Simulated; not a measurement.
Molecule: C3H12Si2, charge 0, multiplicity 1. 
Structure (B3LYP-D3(BJ)/def2-TZVP minimum search):
```xyz
17

C      2.5007     0.3677     0.1939
C      1.3261    -0.1795    -0.6145
C     -0.0530     0.3698    -0.1812
Si    -1.4106    -0.2131    -1.3494
Si    -0.4916    -0.0374     1.6072
H      3.4494    -0.0060    -0.1955
H      2.4389     0.0792     1.2449
H      2.5270     1.4591     0.1532
H      1.3166    -1.2716    -0.5431
H      1.4887     0.0504    -1.6720
H     -0.0415     1.4650    -0.2584
H     -1.6404    -1.6698    -1.1829
H     -1.0098     0.0347    -2.7573
H     -2.6817     0.4995    -1.0802
H     -1.9301     0.2262     1.8544
H      0.2915     0.7660     2.5766
H     -0.2213    -1.4737     1.8625
```


Property: enthalpy of formation at 298 K (from the atomisation energy, B3LYP-D3(BJ)/def2-TZVP harmonic zero-point and thermal terms from the program, and the atoms' enthalpies of formation in the G2/97 table, which holds older values for B and Si; no spin-orbit terms, and no core term in the frozen-core levels), in kJ/mol. Cores are frozen in the correlated levels unless marked. UHF or UKS for open shells. Spin-orbit coupling is left out. Non-relativistic. The coupled-cluster limit lacks core correlation, which all-electron functionals hold. CBS(X,Y): correlation extrapolated as X^-3; Hartree-Fock from the larger set. [CCSD(T)-MP2]/basis is that difference in the basis named.

```json
[
 {"level": "HF/aug-cc-pV(Q+d)Z", "program": "unnamed code", "enthalpy of formation at 298 K (kJ/mol)": "1357.2"},
 {"level": "LC-wPBE/def2-TZVPD", "program": "unnamed code", "enthalpy of formation at 298 K (kJ/mol)": "22.2"},
 {"level": "wB97X-V/def2-TZVPD", "program": "unnamed code", "enthalpy of formation at 298 K (kJ/mol)": "-47.3"},
 {"level": "wB97X/def2-TZVPD", "program": "unnamed code", "enthalpy of formation at 298 K (kJ/mol)": "-27.1"},
 {"level": "B2GP-PLYP/def2-TZVPD", "program": "unnamed code", "enthalpy of formation at 298 K (kJ/mol)": "77.5"},
 {"level": "MP2/cc-pV(Q+d)Z", "program": "unnamed code", "enthalpy of formation at 298 K (kJ/mol)": "19.9"},
 {"level": "RI-MP2/cc-pV(T+d)Z", "program": "unnamed code", "enthalpy of formation at 298 K (kJ/mol)": "104.8"},
 {"level": "RI-MP2/CBS(cc-pV(T+d)Z,cc-pV(Q+d)Z)", "program": "unnamed code", "enthalpy of formation at 298 K (kJ/mol)": "-33.2"},
 {"level": "SCS-MP2/cc-pV(D+d)Z", "program": "unnamed code", "enthalpy of formation at 298 K (kJ/mol)": "366.2"},
 {"level": "SCS-MP2/cc-pV(T+d)Z", "program": "unnamed code", "enthalpy of formation at 298 K (kJ/mol)": "74.6"},
 {"level": "CCSD/aug-cc-pV(D+d)Z", "program": "unnamed code", "enthalpy of formation at 298 K (kJ/mol)": "377.7"},
 {"level": "CCSD/cc-pV(T+d)Z", "program": "unnamed code", "enthalpy of formation at 298 K (kJ/mol)": "160.7"},
 {"level": "CCSD(T)/cc-pV(T+d)Z", "program": "unnamed code", "enthalpy of formation at 298 K (kJ/mol)": "103.6"},
 {"level": "RI-MP2/CBS(cc-pV(T+d)Z,cc-pV(Q+d)Z)+[CCSD(T)-MP2]/cc-pV(D+d)Z", "program": "unnamed code", "enthalpy of formation at 298 K (kJ/mol)": "-32.9"},
 {"level": "CCSD(T)/CBS(cc-pV(T+d)Z,cc-pV(Q+d)Z)", "program": "unnamed code", "enthalpy of formation at 298 K (kJ/mol)": "-29.5"}
]
```
